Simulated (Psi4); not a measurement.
# C3H3N (E-propargylimine) at PBE0/def2-SVPD

Aim: the vertical electron affinity of C3H3N (E-propargylimine) at PBE0/def2-SVPD, from 2 runs. 

Program for the calculation: Psi4 1.11.

2 further runs of the same task are left out: 2 set aside as unsound or not needed.

**1. The structure to begin with**

C3H3N: 7 atoms, total charge 0, spin state singlet. As SMILES, `[H]/N=C/C#C`. Geometry: relaxed at PBE0-D4/def2-TZVP.

Bond lengths: N2–C3 1.269 Å, C3–C4 1.429 Å, C4–C5 1.201 Å, H1–N2 1.019 Å, C3–H6 1.096 Å, C5–H7 1.065 Å. Angles: N2–C3–C4 121.8°, C3–C4–C5 176.6°, N2–C3–H6 123.7°, C4–C3–H6 114.5°, H1–N2–C3 110.0°, C4–C5–H7 178.7°.

**2. The energy at PBE0/def2-SVPD**

Contents of job.py:

```python
import psi4

psi4.set_memory(2200000000)
psi4.set_num_threads(1)
psi4.core.set_output_file('c3h3n.out', False)

molecule = psi4.geometry("""
0 1
H      0.841710    -2.014980     1.203370
N      0.102900    -1.529480     0.695820
C      0.496610    -0.371020     0.360310
C     -0.343680     0.528040    -0.365300
C     -0.996310     1.332180    -0.974190
H      1.491240     0.025700     0.594490
H     -1.592480     2.029580    -1.514510
symmetry c1
no_reorient
no_com
""")

psi4.set_options({
    'basis': 'def2-SVPD',
    'puream': True,
    'e_convergence': 1e-09,
    'd_convergence': 1e-08,
    'scf_type': 'pk',
    'dft_radial_points': 99,
    'dft_spherical_points': 590,
})

result, w = psi4.energy("pbe0", return_wfn=True)
print(f'total energy {result:.8f} hartree = {result * 27.211386:.5f} eV')
```

Launch:

```sh
python job.py
```

c3h3n.out:

```text
[...]
  Running in c1 symmetry.
[...]
  Nuclear repulsion =   90.453680095321630
[...]
  Multiplicity = 1
[...]
  Nalpha       = 14
  Nbeta        = 14
[...]
    Number of basis functions: 104
[...]
   @RKS iter   1:  -170.23890065845831   -4.32927e-01   5.97302e-03 DIIS/ADIIS
[...]
   @RKS iter  12:  -170.44799072918244   -1.16529e-12   1.41237e-09 DIIS
[...]
    Orbital Energies [Eh]
    ---------------------
    Doubly Occupied:
       1A    -14.402177     2A    -10.311945     3A    -10.257744
       4A    -10.254347     5A     -0.945969     6A     -0.791967
       7A     -0.682775     8A     -0.555032     9A     -0.543684
      10A     -0.486785    11A     -0.395011    12A     -0.315429
      13A     -0.301209    14A     -0.299817
[...]
  @RKS Final Energy:  -170.44799072918244
   => Energetics <=
    Nuclear Repulsion Energy =             90.4536800953216300
    One-Electron Energy =                -407.7204764641206793
    Two-Electron Energy =                 164.9967921254899750
    DFT Exchange-Correlation Energy =     -18.1779864858733333
    Empirical Dispersion Energy =           0.0000000000000000
    VV10 Nonlocal Energy =                  0.0000000000000000
    Total Energy =                       -170.4479907291824361
[...]
 Multipole Moments:
 ------------------------------------------------------------------------------------
     Multipole            Electronic (a.u.)      Nuclear  (a.u.)        Total (a.u.)
 ------------------------------------------------------------------------------------
 L = 1.  Multiply by 2.5417464519 to convert [e a0] to [Debye]
 Dipole X            :          7.3863399           -6.8020881            0.5842518
 Dipole Y            :          3.7700838           -3.2708514            0.4992325
 Dipole Z            :          1.3861773           -1.3624736            0.0237037
 Magnitude           :                                                    0.7688596
[...]
```

The script printed:

```text
total energy -170.44799073 hartree = -4638.12607 eV
```

It took 14 s on 1 thread of Intel Xeon 6975P-C (Granite Rapids), shared host; peak memory 0.97 GiB.

**3. The doublet anion**

Contents of input.in:

```
memory 2200 MB

molecule geom {
  -1 2
  H      0.841710    -2.014980     1.203370
  N      0.102900    -1.529480     0.695820
  C      0.496610    -0.371020     0.360310
  C     -0.343680     0.528040    -0.365300
  C     -0.996310     1.332180    -0.974190
  H      1.491240     0.025700     0.594490
  H     -1.592480     2.029580    -1.514510
  symmetry c1
}

set {
  basis def2-SVPD
  reference uks
  puream true
  e_convergence 1e-09
  d_convergence 1e-08
  scf_type pk
  dft_radial_points 99
  dft_spherical_points 590
  maxiter 100
}

E, wfn = energy('pbe0', return_wfn=True)
oeprop(wfn, 'MULLIKEN_CHARGES', 'QUADRUPOLE', 'LOWDIN_CHARGES')
print_variables()
```

Launch:

```sh
psi4 -i input.in -o input.out -n 1
```

input.out:

```text
[...]
  Running in c1 symmetry.
[...]
  Nuclear repulsion =   90.453680095321630
[...]
  Multiplicity = 2
[...]
  Nalpha       = 15
  Nbeta        = 14
[...]
    Number of basis functions: 104
[...]
   @UKS iter   1:  -170.01466574795359   -2.08693e-01   8.08439e-03 ADIIS/DIIS
[...]
   @UKS iter  16:  -170.42833680492123   -6.99174e-12   8.50063e-09 DIIS
[...]
   @S^2 Observed:                7.580310183E-01
[...]
  @UKS Final Energy:  -170.42833680492123
   => Energetics <=
    Nuclear Repulsion Energy =             90.4536800953216300
    One-Electron Energy =                -414.5302470647312703
    Two-Electron Energy =                 172.0516564018785743
    DFT Exchange-Correlation Energy =     -18.4034262373901463
    Empirical Dispersion Energy =           0.0000000000000000
    VV10 Nonlocal Energy =                  0.0000000000000000
    Total Energy =                       -170.4283368049212299
[...]
 Multipole Moments:
 ------------------------------------------------------------------------------------
     Multipole            Electronic (a.u.)      Nuclear  (a.u.)        Total (a.u.)
 ------------------------------------------------------------------------------------
 L = 1.  Multiply by 2.5417464519 to convert [e a0] to [Debye]
 Dipole X            :         -0.6248661            1.1142031            0.4893370
 Dipole Y            :          0.2308348            0.2280022            0.4588370
 Dipole Z            :         -0.3523561            0.3547933            0.0024371
 Magnitude           :                                                    0.6708115
 L = 2.  Multiply by 1.3450342976 to convert [e a0^2] to [Debye ang]
 Quadrupole XX       :        -68.3276122           47.2676668          -21.0599454
 Quadrupole XY       :         58.1555857          -58.4561238           -0.3005381
[...]
  Mulliken Charges: (a.u.)
   Center  Symbol    Alpha    Beta     Spin     Total
       1     H     0.52281  0.51786  0.00496 -0.04067
       2     N     3.95787  3.58413  0.37374 -0.54200
       3     C     3.09800  2.73976  0.35823  0.16224
       4     C     2.34345  2.46057 -0.11712  1.19598
       5     C     3.88578  3.48327  0.40251 -1.36905
       6     H     0.59472  0.62168 -0.02696 -0.21640
       7     H     0.59737  0.59273  0.00464 -0.19010
   Total alpha = 15.00000, Total beta = 14.00000, Total charge = -1.00000
  Lowdin Charges: (a.u.)
[...]
```

Wall time 27 s (1 thread of Intel Xeon 6975P-C (Granite Rapids), shared host); peak memory 0.97 GiB.

**4. What came out**

At PBE0/def2-SVPD:

```
                                         quantity          value
                      singlet C3H3N: total energy  -170.44799 Eh
                     singlet C3H3N: dipole moment         1.95 D
                       singlet C3H3N: HOMO energy       -8.16 eV
                       singlet C3H3N: LUMO energy       -1.56 eV
                     singlet C3H3N: HOMO–LUMO gap        6.60 eV
                      doublet anion: total energy  -170.42834 Eh
doublet anion: HOMO energy (highest over α and β)        2.60 eV
 doublet anion: LUMO energy (lowest over α and β)        5.03 eV
                              doublet anion: ⟨S²⟩          0.758
vertical electron affinity (to the doublet anion)      -0.535 eV
```

In words: The anion lies 0.53 eV (51.6 kJ/mol) above the neutral: the electron isn't bound at this level, and such a value depends on the basis. The HOMO (doublet anion) lies at positive energy, 2.60 eV; only total energies tell whether the electron is bound.
